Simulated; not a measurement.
in.yaml

```yaml
crystal:
  periodic: [false, false, false]
  atoms:
    - {symbol: C, position_ang: [0.000000, 0.000000, 0.000000]}
    - {symbol: Ga, position_ang: [0.000000, 0.000000, 2.001600]}
basis:
  gaussian: {orbitals: cc-pVDZ, point_charges: [{charge: 1.00, position_ang: [4.995, -0.928, 0.542]}]}
magnetization: {spin_polarized: true, initial_magnetization: 5}
correlation: {method: bccd_t, electrons: outside_noble_gas}
accuracy: high
scf: {omitted_lower_state_checks: [cluster_reference]}
```

```sh
$ dft run in.yaml --threads 1 --pin off --events-out ev --progress --plain --max-ram 2393MiB
```

Output:

```
these checks for a lower state are left out or cut short: cluster_reference
796 factors; integrals over basis functions are off by at most 4.4e-9 eV
mean field evaluation 1: about -53356.7471 eV, gradient 8.2e0 eV
mean field evaluation 2: about -53356.7560 eV, gradient 8.2e0 eV
mean field evaluation 4: about -53357.6306 eV, gradient 1.5e0 eV
mean field evaluation 8: about -53357.6867 eV, gradient 3.0e-3 eV
mean field evaluation 16: about -53357.6867 eV, gradient 1.1e-8 eV
mean field evaluation 32: about -53357.5089 eV, gradient 1.6e-2 eV
mean field -53357.68674300 eV, -1960.8588206662 hartree, gradient 3.2e-8 eV, S^2 8.758456; 4 other end points of the search recorded, 0 dependent functions left out
15 core orbitals not correlated: weight in the atoms' cores, before any rotation towards them, 0.997 or more for the frozen orbitals, at most 0.004 for the correlated occupied ones
reference -53357.68674300 eV, -1960.8588206662 hartree; 6, 1 occupied and 20, 25 virtual orbitals, 796 factors
second order -2.04761089 eV of doubles, -0.00000000 eV of singles
cycle   1  -2.43029872 eV  change   -3.8e-1 eV  update   5.4e-2
cycle   2  -2.57619665 eV  change   -1.5e-1 eV  update   2.7e-2
cycle   3  -2.59618850 eV  change   -2.0e-2 eV  update   1.4e-2
cycle   4  -2.59216902 eV  change    4.0e-3 eV  update   6.8e-3
cycle   5  -2.59305313 eV  change   -8.8e-4 eV  update   3.2e-3
cycle   6  -2.59242368 eV  change    6.3e-4 eV  update   1.0e-3
cycle   7  -2.59280096 eV  change   -3.8e-4 eV  update   2.4e-4
cycle   8  -2.59272745 eV  change    7.4e-5 eV  update   9.5e-5
cycle   9  -2.59269017 eV  change    3.7e-5 eV  update   3.0e-5
cycle  10  -2.59271429 eV  change   -2.4e-5 eV  update   1.1e-5
cycle  11  -2.59271182 eV  change    2.5e-6 eV  update   3.7e-6
cycle  12  -2.59271115 eV  change    6.7e-7 eV  update   1.6e-6
cycle  13  -2.59271072 eV  change    4.3e-7 eV  update   5.8e-7
cycle  14  -2.59271098 eV  change   -2.6e-7 eV  update   2.1e-7
cycle  15  -2.59271099 eV  change   -1.1e-8 eV  update   7.3e-8
cycle  16  -2.59271103 eV  change   -3.8e-8 eV  update   3.5e-8
cycle  17  -2.59271101 eV  change    1.9e-8 eV  update   2.2e-8
cycle  18  -2.59271079 eV  change    2.2e-7 eV  update   6.1e-8
cycle  19  -2.59271074 eV  change    5.5e-8 eV  update   2.1e-8
cycle  20  -2.59271073 eV  change    3.0e-9 eV  update   8.1e-9
cycle  21  -2.59271073 eV  change   -2.2e-9 eV  update   3.5e-9
cycle  22  -2.59271074 eV  change   -1.9e-9 eV  update   1.4e-9
cycle  23  -2.59271074 eV  change  -4.9e-10 eV  update  4.9e-10
cycle  24  -2.59271074 eV  change  -1.0e-10 eV  update  3.0e-10
perturbative correction -0.07586703 eV, -0.0027880619 hartree
Total energy: -53360.35532077 eV, -1960.9568890903 hartree
Checks for a lower state left out: cluster_reference
```

Ran on 1 thread of Arm Neoverse N1, shared host: 3.3 s wall, 0.27 GiB peak host memory.
